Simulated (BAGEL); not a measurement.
# C2H5O− (ethanolate): RI-MP2/def2-SVPD (density fitting with qzvpp-jkfit)

Aim: the energy change on altering one bond length of C2H5O− (ethanolate) at RI-MP2/def2-SVPD (density fitting with qzvpp-jkfit), from 2 runs. 

The results are computed with BAGEL 1.2.2.

2 further runs of the same task are left out: 2 set aside as unsound or not needed. Runs told in other sessions of the task aren't counted.

## (1) The molecule

C2H5O− has 8 atoms, charge -1, and is taken as a singlet. As SMILES, `CC[O-]`. The coordinates come from a GFN2-xTB relaxation.

Bond lengths: C1–C2 1.579 Å, C2–O3 1.295 Å, C1–H4 1.094 Å, C1–H5 1.090 Å, C1–H6 1.090 Å, C2–H7 1.162 Å, C2–H8 1.162 Å. Some angles: C1–C2–O3 116.1°, C1–C2–H7 103.6°, C1–C2–H8 103.6°, O3–C2–H7 114.7°, O3–C2–H8 114.7°, C2–C1–H4 111.2°, C2–C1–H5 109.6°, C2–C1–H6 109.6°, H7–C2–H8 102.5°, H4–C1–H5 109.1°.

## (2) A single-point energy at RI-MP2/def2-SVPD (density fitting with qzvpp-jkfit)

Input file input.json:

```json
{ "bagel" : [

{
  "title" : "molecule",
  "basis" : "def2-svpd.json",
  "df_basis" : "qzvpp-jkfit",
  "angstrom" : "true",
  "geometry" : [
    { "atom" : "C", "xyz" : [   -0.446280,    0.594230,   -0.263520 ] },
    { "atom" : "C", "xyz" : [    0.477670,   -0.570660,    0.267650 ] },
    { "atom" : "O", "xyz" : [    1.695330,   -0.242880,    0.563060 ] },
    { "atom" : "H", "xyz" : [   -1.454700,    0.230950,   -0.482150 ] },
    { "atom" : "H", "xyz" : [   -0.015560,    1.016440,   -1.170930 ] },
    { "atom" : "H", "xyz" : [   -0.506470,    1.382800,    0.486080 ] },
    { "atom" : "H", "xyz" : [    0.380600,   -1.390740,   -0.549500 ] },
    { "atom" : "H", "xyz" : [   -0.130580,   -1.020160,    1.149300 ] }
  ]
},
{
  "title" : "hf",
  "charge" : -1
},
{
  "title" : "mp2",
  "charge" : -1,
  "ncore" : 3
}

]}
```

The basis set def2-SVPD is read from a file made from the Basis Set Exchange's data (not shown).

Started as:

```console
$ BAGEL_NUM_THREADS=1 BAGEL input.json > input.out
```

Output:

```text
* using 1 threads per process

  ===============================================================
  ===============================================================

  *** Geometry ***

  { "atom" : "C", "xyz" : [     -0.843347,      1.122932,     -0.497981 ] },
  { "atom" : "C", "xyz" : [      0.902665,     -1.078391,      0.505785 ] },
  { "atom" : "O", "xyz" : [      3.203709,     -0.458977,      1.064029 ] },
  { "atom" : "H", "xyz" : [     -2.748985,      0.436432,     -0.911131 ] },
  { "atom" : "H", "xyz" : [     -0.029404,      1.920793,     -2.212737 ] },
  { "atom" : "H", "xyz" : [     -0.957090,      2.613113,      0.918558 ] },
  { "atom" : "H", "xyz" : [      0.719230,     -2.628118,     -1.038405 ] },
  { "atom" : "H", "xyz" : [     -0.246760,     -1.927823,      2.171862 ] },

  Number of auxiliary basis functions:      317

  Since a DF basis is specified, we compute 2- and 3-index integrals:
    o Being stored without compression. Storage requirement is 0.027 GB

  Number of basis functions:      103
  Number of electrons      :       25

    * METHOD: MOLECULE                             0.11

  *** RHF ***

  === Nuclear Repulsion ===
    74.3409143800

      * DIIS with orbital gradients will be used.

  === RHF iteration (def2-svpd.json) ===
      0       -153.00609289          0.02419767           0.04
      1       -153.07992487          0.02389246           0.04
      2       -153.34042552          0.00282994           0.04
      3       -153.34442619          0.00116768           0.04
      4       -153.34509890          0.00019183           0.04
      5       -153.34513295          0.00006971           0.04
      6       -153.34513759          0.00002900           0.04
      7       -153.34513872          0.00000715           0.04
      8       -153.34513880          0.00000253           0.04
      9       -153.34513880          0.00000119           0.04
     10       -153.34513881          0.00000044           0.04
     11       -153.34513881          0.00000015           0.04
     12       -153.34513881          0.00000005           0.04
     13       -153.34513881          0.00000002           0.04
     14       -153.34513881          0.00000001           0.04
    * SCF iteration converged.

    * Permanent dipole moment:
           (    1.588786,    -0.324572,     0.548748) a.u.

    * METHOD: HF                                   0.65

  *** RHF ***

  === Nuclear Repulsion ===
    74.3409143800

      * DIIS with orbital gradients will be used.

  === RHF iteration (def2-svpd.json) ===
      0       -153.34513881          0.00000000           0.03
    * SCF iteration converged.

    * Permanent dipole moment:
           (    1.588786,    -0.324572,     0.548748) a.u.

  === DF-MP2 calculation ===

    * freezing 3 orbitals
    * 3-index integral transformation done
    * assembly done

      MP2 correlation energy:   -0.5209055765      0.04

      MP2 total energy:       -153.8660443823

    * METHOD: MP2                                  0.12

  ===============================================================
```

Run time: 1.1 s. Hardware: 1 thread of Arm Neoverse V2, shared host; peak memory 0.091 GiB.

## (3) The distorted shape, same level

Input file calc.json:

```json
{ "bagel": [

{
  "title": "molecule",
  "basis": "def2-svpd.json",
  "df_basis": "qzvpp-jkfit",
  "angstrom": true,
  "geometry": [
    { "atom": "C", "xyz": [      -1.185414,       1.526109,      -0.688441 ] },
    { "atom": "C", "xyz": [       0.477670,      -0.570660,       0.267650 ] },
    { "atom": "O", "xyz": [       1.695330,      -0.242880,       0.563060 ] },
    { "atom": "H", "xyz": [      -2.193834,       1.162829,      -0.907071 ] },
    { "atom": "H", "xyz": [      -0.754694,       1.948319,      -1.595851 ] },
    { "atom": "H", "xyz": [      -1.245604,       2.314679,       0.061159 ] },
    { "atom": "H", "xyz": [       0.380600,      -1.390740,      -0.549500 ] },
    { "atom": "H", "xyz": [      -0.130580,      -1.020160,       1.149300 ] }
  ]
},

{
  "title": "hf",
  "charge": -1
},

{
  "title": "mp2",
  "charge": -1,
  "ncore": 3
}

]}
```

The basis set def2-SVPD is read from a file made from the Basis Set Exchange's data (not shown).

Started as:

```console
$ BAGEL_NUM_THREADS=1 BAGEL calc.json > calc.out
```

Output:

```text
* using 1 threads per process

  ===============================================================
  ===============================================================

  *** Geometry ***

  { "atom" : "C", "xyz" : [     -2.240108,      2.883928,     -1.300965 ] },
  { "atom" : "C", "xyz" : [      0.902665,     -1.078391,      0.505785 ] },
  { "atom" : "O", "xyz" : [      3.203709,     -0.458977,      1.064029 ] },
  { "atom" : "H", "xyz" : [     -4.145745,      2.197428,     -1.714116 ] },
  { "atom" : "H", "xyz" : [     -1.426165,      3.681789,     -3.015721 ] },
  { "atom" : "H", "xyz" : [     -2.353850,      4.374109,      0.115574 ] },
  { "atom" : "H", "xyz" : [      0.719230,     -2.628118,     -1.038405 ] },
  { "atom" : "H", "xyz" : [     -0.246760,     -1.927823,      2.171862 ] },

  Number of auxiliary basis functions:      317

  Since a DF basis is specified, we compute 2- and 3-index integrals:
    o Being stored without compression. Storage requirement is 0.027 GB

  Number of basis functions:      103
  Number of electrons      :       25

    * METHOD: MOLECULE                             0.11

  *** RHF ***

  === Nuclear Repulsion ===
    61.5295963159

      * DIIS with orbital gradients will be used.

  === RHF iteration (def2-svpd.json) ===
      0       -152.93155769          0.02350571           0.04
      1       -153.07298745          0.01882491           0.04
      2       -153.23177969          0.00268706           0.04
      3       -153.23516901          0.00134488           0.04
      4       -153.23607436          0.00019501           0.04
      5       -153.23610998          0.00009095           0.04
      6       -153.23611896          0.00004156           0.04
      7       -153.23612288          0.00001334           0.04
      8       -153.23612320          0.00000408           0.04
      9       -153.23612322          0.00000092           0.04
     10       -153.23612322          0.00000056           0.04
     11       -153.23612322          0.00000018           0.04
     12       -153.23612322          0.00000009           0.04
     13       -153.23612322          0.00000004           0.04
     14       -153.23612322          0.00000002           0.04
     15       -153.23612322          0.00000001           0.04
    * SCF iteration converged.

    * Permanent dipole moment:
           (   -0.026639,     1.213797,    -0.271838) a.u.

    * METHOD: HF                                   0.70

  *** RHF ***

  === Nuclear Repulsion ===
    61.5295963159

      * DIIS with orbital gradients will be used.

  === RHF iteration (def2-svpd.json) ===
      0       -153.23612322          0.00000000           0.04
    * SCF iteration converged.

    * Permanent dipole moment:
           (   -0.026640,     1.213797,    -0.271838) a.u.

  === DF-MP2 calculation ===

    * freezing 3 orbitals
    * 3-index integral transformation done
    * assembly done

      MP2 correlation energy:   -0.5381438862      0.04

      MP2 total energy:       -153.7742671085

    * METHOD: MP2                                  0.13

  ===============================================================
```

Wall time 1.1 s (1 thread of Arm Neoverse V2, shared host); peak memory 0.09 GiB.

## (4) Results

Level: RI-MP2/def2-SVPD (density fitting with qzvpp-jkfit), 3 core orbitals frozen.

| quantity | value |
| --- | --- |
| first shape: total energy | -153.86604 Eh |
| first shape: correlation energy (3 core orbitals frozen) | -520.9 mEh |
| distorted shape: total energy | -153.77427 Eh |
| distorted shape: correlation energy (3 core orbitals frozen) | -538.1 mEh |
| energy change with the C1–C2 bond stretched from 1.579 to 2.842 Å | 2.497 eV |

**Reading.** With the C1–C2 bond stretched from 1.579 to 2.842 Å the energy rises by 2.50 eV (58 kcal/mol). The first shape isn't relaxed at this level, so the change isn't measured from a minimum.
